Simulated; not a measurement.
# How far each method lies from full CI for HOAl, singlet

Geometry: a point of a stretch scan, not a stationary point.

```xyz
3

Al    0.0000    0.0000   -1.9813
O     0.0000    0.0000   -0.3068
H     0.0000    0.0000    2.2882
```

Basis 6-31G. Only valence electrons are correlated (noble-gas cores frozen), which leaves 10 electrons in 18 orbitals. Prefix R: restricted or restricted open-shell reference; prefix U: unrestricted. Active spaces: valence = (10e, 9o) chosen from the atoms' valence shells.

Full CI is exact within this basis and frozen core; it isn't the basis-set limit. The frozen core follows each run's orbitals, which can shift R against U totals by a few meV.

Unrestricted rows (U) aren't spin-pure: their determinants' ⟨S²⟩ exceeds S(S+1) by up to 1.02, so they mix in states of higher spin. Coupled cluster chose its determinant by trial CCSD, here up to 0.23 eV above the lowest Hartree–Fock solution of its kind.

* UHF ⟨S²⟩: 1.123
* ⟨S²⟩ of the determinant under UCCSD: 1.020
* T1 diagnostic (RCCSD): 0.0632
* largest doubles amplitude (RCCSD): 0.598

Q: From what is known of these methods and the diagnostics, rank them by the size of their error in total energy against full CI in 6-31G, smallest first (an estimate: the text doesn't fix the numbers).
A. RCCSDT
B. UCCSD(T)
C. MRCISD (valence space)
D. RCCSDTQ
E. RCCSD(T)

A: D (0.4 kJ/mol), E (3.5 kJ/mol), A (10.1 kJ/mol), B (14.1 kJ/mol), C (18.0 kJ/mol).

All errors are against full CI in 6-31G. Below it: RCCSD(T). With T1 at 0.063 and a doubles amplitude of 0.60 one determinant is a poor start. The usual hierarchy is broken: RCCSD(T) lies nearer than RCCSDT.

The program itself flagged as in doubt: RCCSDT, RCCSD(T), UCCSD(T), RCCSDTQ.

The full-CI state has the irrep A1 of C2v, in the program's axes (one component, if the state is degenerate).

Its occupations show that no single determinant describes this state well.

Natural occupations of full CI about the gap: 1.986 1.922 1.922 1.895 1.241 0.796 0.081 0.081 0.034 0.012; effectively unpaired electrons, Σ n²(2−n)², 1.94.

Time and hardware: 24 timed runs behind this (inputs of 3 atoms) needed 0.33 s to 2.2 min of wall time each (median 2.4 s), on one thread of Arm Neoverse V2. Among them: CCSD(T)/6-31G (2 runs), 0.87 to 2.6 s each; CCSDT(Q)/6-31G (2 runs), 2 to 6 s each; CCSDTQ/6-31G, 14 s. Launch command: `dft run in.yaml --threads 1 --pin off --events-out ev --progress --plain --max-ram 2393MiB`. This isn't a like-for-like benchmark. The hosts were shared, so the times are rough. The program was a development build.
